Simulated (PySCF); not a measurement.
# doublet C2H5F− at 6 levels

We compute a comparison of 6 runs (U-r2SCAN/aug-cc-pVDZ, U-revPBE/aug-cc-pVDZ, UBHLYP/aug-cc-pVDZ, UM06-L/aug-cc-pVDZ, UPBE0/aug-cc-pVDZ, USVWN5/aug-cc-pVDZ) of doublet C2H5F−. The job is set up through a Python script.

Program for the calculation: PySCF 2.14.0.

1 further run of the same task is left out (set aside as unsound or not needed). Runs told in other sessions of the task aren't counted.

### 1 Starting point

The species is C2H5F− (8 atoms), meant as a doublet with charge -1. As SMILES of the parent species, `CCF`. Geometry: relaxed at PBE0-D4/def2-TZVP. That shape belongs to the parent species and isn't relaxed for this state.

Bond lengths: C1–C2 1.504 Å, C2–F3 1.386 Å, C1–H4 1.093 Å, C1–H5 1.092 Å, C1–H6 1.091 Å, C2–H7 1.094 Å, C2–H8 1.094 Å. Some angles: C1–C2–F3 110.1°, C1–C2–H7 111.6°, C1–C2–H8 111.6°, F3–C2–H7 107.4°, F3–C2–H8 107.4°, C2–C1–H4 109.9°, C2–C1–H5 110.8°, C2–C1–H6 110.8°, H7–C2–H8 108.6°, H4–C1–H5 108.4°.

### 2 The energy at U-r2SCAN/aug-cc-pVDZ (run 1)

File job.py:

```python
from pyscf import gto, dft

molecule = gto.M(
    atom='''
C     -0.431700     0.566900    -0.264600
C      0.378400    -0.599100     0.230500
F      1.663300    -0.186400     0.546500
H     -1.443900     0.237400    -0.512600
H      0.018600     0.998500    -1.160400
H     -0.500300     1.343000     0.499800
H      0.464000    -1.381500    -0.529800
H     -0.056300    -1.036000     1.134800
''',
    spin=1,
    charge=-1,
    verbose=4,
    max_memory=1860,
    basis='aug-cc-pvdz',
)

mf = dft.UKS(molecule, xc='r2scan')
mf.grids.level = 5
mf.conv_tol = 1e-10
mf.kernel()
if not mf.converged:
    mf = mf.newton().run(mf.mo_coeff, mf.mo_occ)

e_final = mf.e_tot
print('Final energy', e_final)
```

Run with:

```
$ OMP_NUM_THREADS=1 python job.py
```

Standard output:

```text
PySCF version 2.14.0

[... 60 lines left out ...]
WARN: HOMO -0.00728103311150097 >= LUMO -0.00728103311150186
[... 54 lines left out ...]
converged SCF energy = -178.961570298417  <S^2> = 0.75014667  2S+1 = 2.0001467
Final energy -178.96157029841675
```

It took 1.8 min on 1 thread of Arm Neoverse V2, shared host; peak memory 0.68 GiB.

### 3 A single-point energy at U-revPBE/aug-cc-pVDZ (run 2)

File job.py:

```python
from pyscf import gto, dft

system = gto.M(
    atom='''
C   -0.431700   0.566900  -0.264600
C    0.378400  -0.599100   0.230500
F    1.663300  -0.186400   0.546500
H   -1.443900   0.237400  -0.512600
H    0.018600   0.998500  -1.160400
H   -0.500300   1.343000   0.499800
H    0.464000  -1.381500  -0.529800
H   -0.056300  -1.036000   1.134800
''',
    spin=1,
    basis='aug-cc-pvdz',
    verbose=3,
    charge=-1,
    max_memory=1860,
)

mf = dft.UKS(system, xc='revpbe')
mf.grids.level = 5
mf.conv_tol = 1e-10
mf.kernel()
if not mf.converged:
    mf = mf.newton().run(mf.mo_coeff, mf.mo_occ)

energy = mf.e_tot
print('E(%s) = %.9f' % ('REVPBE', energy))
```

Run with:

```
$ OMP_NUM_THREADS=1 python job.py
```

Standard output:

```text
WARN: HOMO -0.0312097891858976 >= LUMO -0.0312097891858967

converged SCF energy = -179.003313894392  <S^2> = 0.75005849  2S+1 = 2.0000585
E(REVPBE) = -179.003313894
```

It took 44 s on 1 thread of Arm Neoverse V2, shared host; peak memory 0.62 GiB.

### 4 The energy at UBHLYP/aug-cc-pVDZ (run 3)

File job.py:

```python
from pyscf import gto, dft

mol = gto.M(
    atom='''
C     -0.815795     1.071286    -0.500022
C      0.715072    -1.132135     0.435582
F      3.143181    -0.352245     1.032735
H     -2.728576     0.448621    -0.968674
H      0.035149     1.886892    -2.192838
H     -0.945430     2.537902     0.944485
H      0.876833    -2.610657    -1.001177
H     -0.106392    -1.957756     2.144461
''',
    verbose=4,
    max_memory=1860,
    basis='aug-cc-pvdz',
    charge=-1,
    spin=1,
    unit='bohr',
)

mf = dft.UKS(mol)
mf.xc = 'bhandhlyp'
mf.conv_tol = 1e-10
mf.grids.level = 5
mf.kernel()
if not mf.converged:
    mf = mf.newton().run(mf.mo_coeff, mf.mo_occ)

e_final = mf.e_tot
print('Final energy', e_final)
```

Run with:

```
$ OMP_NUM_THREADS=1 python job.py
```

Standard output:

```text
PySCF version 2.14.0

[... 57 lines left out ...]
WARN: HOMO -0.00280174362826191 >= LUMO -0.00280174362826102
[... 66 lines left out ...]
converged SCF energy = -178.964163688331  <S^2> = 0.75009008  2S+1 = 2.0000901
Final energy -178.96416368833076
```

Wall time 52 s (1 thread of Arm Neoverse V2, shared host); peak memory 0.62 GiB.

Runs 4 to 5 aren't shown in full; the table further down has their settings and results.

### 5 The energy at USVWN5/aug-cc-pVDZ (run 6)

File run.py:

```python
from pyscf import gto, dft

molecule = gto.M(
    atom=[
    ('C', (-0.431700, 0.566900, -0.264600)),
    ('C', (0.378400, -0.599100, 0.230500)),
    ('F', (1.663300, -0.186400, 0.546500)),
    ('H', (-1.443900, 0.237400, -0.512600)),
    ('H', (0.018600, 0.998500, -1.160400)),
    ('H', (-0.500300, 1.343000, 0.499800)),
    ('H', (0.464000, -1.381500, -0.529800)),
    ('H', (-0.056300, -1.036000, 1.134800)),
],
    basis='aug-cc-pvdz',
    charge=-1,
    spin=1,
    verbose=4,
    max_memory=1860,
)

calc0 = dft.UKS(molecule)
calc0.xc = 'svwn'
calc0.grids.level = 5
calc0.conv_tol = 1e-10
calc0.kernel()
if not calc0.converged:
    calc0 = calc0.newton().run(calc0.mo_coeff, calc0.mo_occ)

energy = calc0.e_tot
print('E(%s) = %.9f' % ('SVWN5', energy))
```

Run with:

```
$ OMP_NUM_THREADS=1 python run.py
```

Standard output:

```text
PySCF version 2.14.0

[... 108 lines left out ...]
converged SCF energy = -177.66049554764  <S^2> = 0.75008942  2S+1 = 2.0000894
E(SVWN5) = -177.660495548
```

It took 28 s on 1 thread of Arm Neoverse V2, shared host; peak memory 0.41 GiB.

### 6 Overview of the runs

```
run                 level  energy (Eh)  HOMO energy (eV)  LUMO energy (eV)   ⟨S²⟩  wall time
  1  U-r2SCAN/aug-cc-pVDZ  -178.961570              1.79              2.24  0.750    1.8 min
  2  U-revPBE/aug-cc-pVDZ  -179.003314              1.72              2.10  0.750       44 s
  3    UBHLYP/aug-cc-pVDZ  -178.964164              1.39              2.96  0.750       52 s
  4    UM06-L/aug-cc-pVDZ  -179.016952              2.10              2.36  0.751    4.8 min
  5     UPBE0/aug-cc-pVDZ  -178.865372              1.47              2.45  0.750       46 s
  6    USVWN5/aug-cc-pVDZ  -177.660496              1.75              2.09  0.750       28 s
```

### 7 Summary of results

| quantity | value |
| --- | --- |
| run 6: total energy | -177.66050 Eh |
| run 6: HOMO energy (highest over α and β) | 1.75 eV |
| run 6: LUMO energy (lowest over α and β) | 2.09 eV |
| run 6: ⟨S²⟩ | 0.750 |

In words: Totals of different functionals can't be ranked against each other. In all runs the HOMO lies above zero, from self-interaction, a short basis or an electron that isn't bound. All runs together took 9.4 min, the longest 4.8 min.
